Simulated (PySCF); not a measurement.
Below is a simulated gas-phase C 1s photoelectron spectrum of `C[C@@H](F)[C@@H](C)F`.

Every computed line was given a Gaussian of 0.6 eV full width at half maximum and an area set by the number of equivalent atoms; the highest printed point is 100. Level of theory: PySCF, delta-SCF UKS SCAN, pcX-2 on the ionised atom, pcseg-1 elsewhere, spin-free X2C.

| binding energy (eV) | intensity |
| --- | --- |
| 290.2 | 1 |
| 290.3 | 2 |
| 290.4 | 6 |
| 290.5 | 14 |
| 290.6 | 28 |
| 290.7 | 49 |
| 290.8 | 73 |
| 290.9 | 92 |
| 291.0 | 100 |
| 291.1 | 93 |
| 291.2 | 74 |
| 291.3 | 51 |
| 291.4 | 30 |
| 291.5 | 15 |
| 291.6 | 6 |
| 291.7 | 2 |
| 291.8 | 1 |
| 291.9 | 0 |
| 292.0 | 0 |
| 292.1 | 0 |
| 292.2 | 0 |
| 292.3 | 0 |
| 292.4 | 1 |
| 292.5 | 3 |
| 292.6 | 7 |
| 292.7 | 16 |
| 292.8 | 32 |
| 292.9 | 54 |
| 293.0 | 77 |
| 293.1 | 95 |
| 293.2 | 100 |
| 293.3 | 90 |
| 293.4 | 70 |
| 293.5 | 46 |
| 293.6 | 26 |
| 293.7 | 13 |
| 293.8 | 5 |
| 293.9 | 2 |
| 294.0 | 1 |

Q: How many maxima does the curve show, and how many computed lines lie under it?

A: The curve has 2 maxima (at 291.0 and 293.2 eV). Under it lie 2 lines from 2 inequivalent carbon sites.

Q: Decompose the envelope and assign each component. Numbering: `[CH3:1][C@@H:2]([F:3])[C@@H:4]([CH3:5])[F:6]`.

A: 
```
position (eV)  relative area  line  atoms     environment
       291.00              2  C 1s  C1/C5   methyl carbon
       293.18              2  C 1s  C2/C4  sp3 C–F carbon
```

Q: Above which line width would these two lines show one maximum?

A: Two equal Gaussians merge once their distance is under 2σ = FWHM/1.177. With 2.18 eV between them that is a full width over 2.57 eV.

Lowest listed C 1s: C1/C5, bonded to C and 3 H. Highest, 2.18 eV above it: C2/C4, bonded to F, 2 C and H. Summing the Pauling electronegativity differences to the bonded atoms, each weighted by its formal bond order, gives -1.05 for the lowest site and +1.08 for the highest.

No satellites, vibrations or lifetime broadening are included. Atoms equivalent by their bonding share one computed value, that of the first of them. Geometry: PBE0-D3(BJ)/def2-SVP, one conformer, isolated molecule.

Shape of the structure used: `[CH3:1][C@@H:2]([F:3])[C@@H:4]([CH3:5])[F:6]`: C1–C2–C4–C5 -169°.

The PySCF run behind this (14 atoms in its input) took 21 s on one thread of Arm Neoverse V1, with a peak memory of 0.57 GiB. The host was shared with other jobs, which can slow a run.
